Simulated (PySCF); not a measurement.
Species: C4H4F (charge +1).
Cartesian coordinates in Å at the PBE0-D3(BJ)/def2-SVP level; atoms count from 1:
```
atom  x, y, z in Å
C1    -1.2452   -0.5086   -0.0047
C2     0.1000    0.0451   -0.0036
C3     0.9284    1.1587    0.0467
C4     1.4668   -0.0799   -0.0455
F5     2.4910   -0.8078   -0.1182
H6    -2.0115    0.2736    0.0466
H7    -1.3788   -1.1222   -0.9118
H8    -1.3448   -1.1995    0.8502
H9     1.0112    2.2472    0.1141
```

Lines to be assigned: C 1s: 297.27 (area 1), 299.23 (area 1), 299.72 (area 1), 301.65 (area 1) eV; F 1s: 700.83 eV.

Theory: PySCF 2.14.0, delta-SCF UKS SCAN, pcX-2 on the ionised atom, pcseg-1 elsewhere, spin-free X2C. Geometry: PBE0-D3(BJ)/def2-SVP; no solvent, vibrations or thermal averaging.

(1) Assign the C 1s lines to atoms.

Results:

(1) 297.27 eV: C1 (carbon bonded to C and 3 H); 299.23 eV: C3 (unsaturated ring CH carbon); 299.72 eV: C2 (unsaturated ring carbon); 301.65 eV: C4 (unsaturated ring carbon). The listed C 1s values span 4.38 eV, from C1 (bonded to C and 3 H) to C4 (bonded to F and 2 C (aromatic in the SMILES)). The widest gap between neighbouring values is 1.96 eV, between 297.27 and 299.23 eV.

Bonded neighbours of each site: C1: C and 3 H; C2: 2 C (aromatic in the SMILES) and C; C3: 2 C (aromatic in the SMILES) and H; C4: F and 2 C (aromatic in the SMILES); F5: C.

Q: Which effective nuclear charge Zeff reproduces each element's mean 1s value in the hydrogen-like formula E = 13.606 eV × Zeff²?

A: C (Z = 6): mean 299.5 eV, Zeff = 4.69, Z − Zeff = 1.31; F (Z = 9): mean 700.8 eV, Zeff = 7.18, Z − Zeff = 1.82. Means run over the listed sites, weighted by atom count.

The species carries charge +1, so core ionisation leaves charge +2.

Timing: the PySCF run behind this (9 atoms in its input) needed 17 s (wall time) on one thread (processor not recorded).
